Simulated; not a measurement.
A made-up structure of C$_{2}$H$_{2}$OS, singlet:

| atom | x (Å) | y (Å) | z (Å) |
| --- | --- | --- | --- |
| C1 | 0.4686 | 0.5993 | 0.4705 |
| C2 | -0.2191 | -0.2748 | -0.2257 |
| O3 | -0.7161 | -1.5093 | -0.1044 |
| S4 | -1.0377 | -0.7319 | -1.6584 |
| H5 | 0.7916 | 0.3566 | 1.4742 |
| H6 | -0.7045 | -2.0890 | 0.6733 |

It is relaxed with PBE-D4/def2-SVP and then PBE0-D4/def2-TZVP. Atoms count as bonded within 1.22 times the sum of their covalent radii (H–H: 0.88 Å). The end point is not checked to be a true minimum.

Q: Does its bonding change? (Judge from chemistry; the calculation decides.)

A: Computed: Yes. Formed: C1–S4; broken: O3–S4.

Where it ends: The first stage lowers the energy by 4.80 eV in 17 steps. It ends as C₂H₂OS (OC1=CS1):
```json
{"atom": "C1", "x (Å)": "0.1581", "y (Å)": "0.2755", "z (Å)": "0.2656"}
{"atom": "C2", "x (Å)": "-0.4035", "y (Å)": "-0.8065", "z (Å)": "-0.1278"}
{"atom": "O3", "x (Å)": "-0.7850", "y (Å)": "-2.0470", "z (Å)": "0.0758"}
{"atom": "S4", "x (Å)": "-0.5305", "y (Å)": "0.3164", "z (Å)": "-1.4899"}
{"atom": "H5", "x (Å)": "0.6727", "y (Å)": "0.9307", "z (Å)": "0.9391"}
{"atom": "H6", "x (Å)": "-0.5290", "y (Å)": "-2.3183", "z (Å)": "0.9668"}
```

For scale, one of the runs: PBE0-D4/def2-TZVP relaxation, 142 basis functions, launched by `dft run in.yaml --threads 2 --pin off --events-out ev --progress --plain --max-ram 4352MiB`. The run took about 22 s on 2 CPU threads of an Arm Neoverse V2 (shared host).
